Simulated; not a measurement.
A set of related cells and their volume per atom.

Cell A: RuTe (CsCl type, Pm-3m), 2 atoms in the cell; this is a structure built by hand that this text hasn't matched to a measured one; metallic (partly filled levels) with PBE; spin state with PBE: run without spin, k-point mesh 10×10×10 on the run's own vectors.
```xyz
2
Lattice="3.3215 0.0000 0.0000 0.0000 3.3215 0.0000 0.0000 0.0000 3.3215" Properties=species:S:1:pos:R:3 pbc="T T T"
Ru     0.0000     0.0000     0.0000
Te     1.6608     1.6608     1.6608
```

Cell B: RuTe (distorted CsCl type, P4/mmm), 2 atoms in the cell; this is a structure built by hand that this text hasn't matched to a measured one; metallic (partly filled levels) with PBE; spin state with PBE: run without spin, k-point mesh 12×12×8 on the run's own vectors.
```
RuTe
1.0
    3.32450     0.00000     0.00000
    0.00000     3.32450     0.00000
    0.00000     0.00000     3.31125
Ru Te
1 1
Direct
  0.00000   0.00000   0.00000
  0.50000   0.50000   0.50000
```

Cell C: RuTe (Pmma), 4 atoms in the cell; this is a structure built by hand that this text hasn't matched to a measured one; metallic (partly filled levels) with PBE; spin state with PBE: run without spin, k-point mesh 10×8×8 on the run's own vectors.
```
RuTe
1.0
    0.00000    -3.17865     0.00000
   -4.50766     0.00000     0.00000
    0.00000     0.00000    -5.94009
Ru Te
2 2
Direct
  0.00000   0.75000   0.13824
  0.00000   0.25000   0.86176
  0.50000   0.75000   0.76979
  0.50000   0.25000   0.23021
```

Cell D: RuTe (Cmcm), 4 atoms in the cell; this is a structure built by hand that this text hasn't matched to a measured one; metallic (partly filled levels) with PBE; spin state with PBE: run without spin, k-point mesh 10×8×10 on the run's own vectors.
```xyz
4
Lattice="3.4197 0.0000 0.0000 0.0000 0.0000 -4.1252 -1.7099 5.3107 0.0000" Properties=species:S:1:pos:R:3 pbc="T T T"
Te     0.0000     3.7434    -3.0939
Ru     0.0000     0.9832    -3.0939
Te     1.7099     1.5673    -1.0313
Ru     1.7099     4.3275    -1.0313
```

Cell E: RuTe (rock salt, Fm-3m), 2 atoms in the cell; this is a structure built by hand that this text hasn't matched to a measured one; metallic (partly filled levels) with PBE; spin state with PBE: run without spin, k-point mesh 12×12×12 on the run's own vectors.
```yaml
crystal:
  lattice:
    - [0.00000, 2.72149, 2.72149]
    - [2.72149, 0.00000, 2.72149]
    - [2.72149, 2.72149, 0.00000]
  atoms:
    - { symbol: Ru, position: [0.00000, 0.00000, 0.00000] }
    - { symbol: Te, position: [0.50000, 0.50000, 0.50000] }
```

Computed with an electronic-structure code (plane waves, PAW), the program's default PAW set. Each column's cells are at rest at that level. No structure search was made; lower ones may exist. The d electrons get no Hubbard U. The meshes named are those of the closing points.

Values (Å³):

```json
[
 {"system": "A", "PBE": "18.32", "r2SCAN (own geometry)": "18.00"},
 {"system": "B", "PBE": "18.30", "r2SCAN (own geometry)": "17.96"},
 {"system": "C", "PBE": "21.28", "r2SCAN (own geometry)": "21.71"},
 {"system": "D", "PBE": "18.73", "r2SCAN (own geometry)": "18.81"},
 {"system": "E", "PBE": "20.16", "r2SCAN (own geometry)": "19.92"}
]
```

With both functionals the value is highest for C and lowest for the CsCl-type cells A and B. B is nearly cubic but was run on an uneven k-point mesh, so its slight distortion and its small difference from A may come from the meshes, and A and B aren't ranked.

The program is a first-principles code.
